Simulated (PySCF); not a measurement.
Gas-phase reaction: 2 C2HF3 + C2H4 → 3 CH2CF2

Energies from PySCF, thermal terms from the rigid-rotor harmonic-oscillator model, ideal gas at 1 bar. † marks an energy on the PBE0/def2-TZVP geometry and frequencies; other levels use their own. MP2 and CCSD(T) freeze the core. 6-31G* has spherical d functions here. All species are closed-shell singlets. MP2 isn't extrapolated to the basis-set limit; its ΔH°(298 K) is -121.6 kJ in def2-SVP and -118.2 kJ in def2-TZVPP. CCSD(T) isn't extrapolated to the basis-set limit; its ΔH°(298 K) is -110.4 kJ in def2-SVP and -108.8 kJ in def2-TZVPP. The harmonic model lacks anharmonicity and excited electronic states, which grow with temperature; levels with a mode under 35 cm⁻¹ are left out.

```
level                ΔE electronic, kJ  ΔH°(298 K), kJ  ΔS°(298 K), J/K  ΔG°(1600 K), kJ
-------------------  -----------------  --------------  ---------------  ---------------
BLYP/def2-TZVP†                   -102            -103               -8              -91
CCSD(T)/def2-TZVPP†               -107            -109               -8              -97
HF/6-31G*                         -116            -117               -8             -104
HF/def2-TZVP†                     -110            -111               -8              -99
MP2/def2-SVP†                     -120            -122               -8             -109
PBE/def2-SVP                      -115            -116               -9             -103
PBE/def2-TZVP†                    -109            -111               -8              -98
PBE0/def2-SVP†                    -118            -120               -8             -108
LDA/def2-TZVP†                    -120            -121               -8             -109
ωB97M-V/def2-TZVP†                -112            -114               -8             -102
ωB97X-V/def2-TZVP†                -110            -112               -8              -99
```
ΔH° is lowest at MP2/def2-SVP† and highest at BLYP/def2-TZVP†. No reference value is set beside these.
